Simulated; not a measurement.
Consider the substitution at a C–O bond: `COCCCF` + `O[SiH]` → `CO[SiH]` + `OCCCF`.

Calculated with an electronic-structure code (gas phase, PBE0-D4/def2-TZVP geometries, no zero-point term in ΔE). CCSD(T)/CBS adds triple-zeta CCSD(T) − MP2 to the extrapolated MP2 energy (def2 sets, frozen cores). This one scheme is used for every species. Functionals use def2-TZVPP. B3LYP here is the variant with VWN-RPA as its local correlation; programs differ in this. One conformer a species, not always the lowest.

`COCCCF`:

```xyz
15

C     1.738    1.440    0.623
O     1.068    0.293    0.181
C    -0.183    0.586   -0.385
C    -0.833   -0.699   -0.842
C    -1.088   -1.647    0.303
F    -1.738   -2.779   -0.160
H     1.925    2.140   -0.203
H     2.694    1.124    1.042
H     1.166    1.967    1.400
H    -0.820    1.098    0.356
H    -0.064    1.272   -1.237
H    -1.784   -0.460   -1.328
H    -0.196   -1.187   -1.584
H    -1.728   -1.184    1.063
H    -0.154   -1.963    0.772
```

`O[SiH]`:

Cartesian coordinates in Å:
```
O -0.497 -0.588 0.105
Si 0.802 0.435 -0.016
H -0.272 -1.475 0.399
H -0.033 1.629 -0.488
```

`CO[SiH]`:

```xyz
7

C    -0.636    0.261    0.393
O     0.428   -0.649    0.562
Si    1.673   -1.031   -0.433
H    -1.584   -0.277    0.461
H    -0.571    0.763   -0.578
H    -0.601    1.006    1.191
H     1.292   -0.074   -1.594
```

`OCCCF`:

Cartesian coordinates in Å:
```
O 0.453 0.798 1.980
C -0.328 0.404 0.871
C 0.605 -0.161 -0.175
C -0.115 -0.659 -1.399
F -0.765 0.385 -2.041
H -0.115 1.239 2.615
H -0.880 1.254 0.451
H -1.064 -0.362 1.159
H 1.166 -0.995 0.259
H 1.335 0.602 -0.462
H -0.875 -1.405 -1.143
H 0.584 -1.100 -2.115
```

Is it downhill or uphill in electronic energy at CCSD(T)/CBS, and by how much? (Estimate.)

The calculation gave: Uphill: ΔE = +11.9 kJ/mol.

What do these levels give: PBE-D4, B3LYP-D4, CCSD/def2-TZVPP, HF/def2-QZVPP, HF/CBS(def2), CCSD/CBS(def2)? (An estimate is asked.)

Computed: PBE-D4 9.2, B3LYP-D4 8.3, CCSD/def2-TZVPP 12.1, HF/def2-QZVPP 9.3, HF/CBS(def2) 9.3, CCSD/CBS(def2) 11.5 kJ/mol.

Largest T1 diagnostic among the species: 0.016.

In def2-TZVPP, CCSD(T) changes the Hartree–Fock value by +3.1 kJ/mol (the triples alone add +0.4 kJ/mol) and MP2 changes it by +4.0 kJ/mol.

Wall-clock times of runs on species here (4 to 15 atoms): PBE-D4/def2-TZVPP single point (4 runs), 0.4 to 2.6 s each on 2 to 8 threads; PBE0-D4/def2-TZVPP single point (4 runs), 0.3 to 2.9 s each on 2 to 8 threads; CCSD(T)/def2-QZVPP single point, 8.5 s on 4 threads; PBE0-D4/def2-TZVP relaxation (4 runs), 2.1 to 21 s each on 2 to 8 threads; PBE0-D4/def2-TZVP vibrational analysis (3 runs), 6 s to 2.4 min each on 2 to 8 threads; CCSD(T)/def2-TZVPP single point (4 runs), 1 s to 5 min each on 2 to 8 threads. They ran on Arm Neoverse V1 or Arm Neoverse V2 (where recorded). Some hosts were shared, and the program was a development build.
